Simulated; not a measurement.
C5H8 can be A, `CC1=CC1C`, or B, `CC#CCC`.

Program: an electronic-structure code. Geometries: PBE0-D4/def2-TZVP. ΔE: electronic, gas phase. CCSD(T)/CBS is the MP2 limit (def2-TZVPP, def2-QZVPP) plus CCSD(T) − MP2 in def2-TZVPP, frozen cores. DFT in def2-TZVPP. B3LYP here is the variant with VWN-RPA as its local correlation; programs differ in this.

Which isomer does CCSD(T)/CBS put lower? Give the gap. (An estimate is asked.)

The program gave: B, by 20.2 kcal/mol.

Give E(B) − E(A) in kcal/mol with MP2/def2-TZVPP, B3LYP, PBE0-D4, PBE-D4, CCSD(T)/def2-TZVPP, ωB97M-V, r2SCAN-D4. (Estimate.)

The calculation gave: MP2/def2-TZVPP -20.2, B3LYP -21.3, PBE0-D4 -15.8, PBE-D4 -15.8, CCSD(T)/def2-TZVPP -20.3, ωB97M-V -18.6, r2SCAN-D4 -17.5. None reverses the order clearly.

Largest T1 diagnostic: 0.010.

The D4 term adds +0.9 kcal/mol with B3LYP and +0.5 kcal/mol with PBE0; it sums over pairs of atoms, weighted by their polarisabilities, and B3LYP, whose exchange is more repulsive, gets the larger term. In def2-TZVPP, CCSD(T) changes the Hartree–Fock value by +4.7 kcal/mol (the triples alone add +0.5 kcal/mol) and MP2 changes it by +4.8 kcal/mol.

Wall times of runs on species here (13 atoms): PBE-D4/def2-TZVPP single point (2 runs), 2.1 to 2.7 s each; PBE0-D4/def2-TZVP vibrational analysis, 2.7 min. They ran on 4 threads of Arm Neoverse V1 or Intel Xeon Platinum 8488C. The hosts were shared with other jobs. The program was a development build.
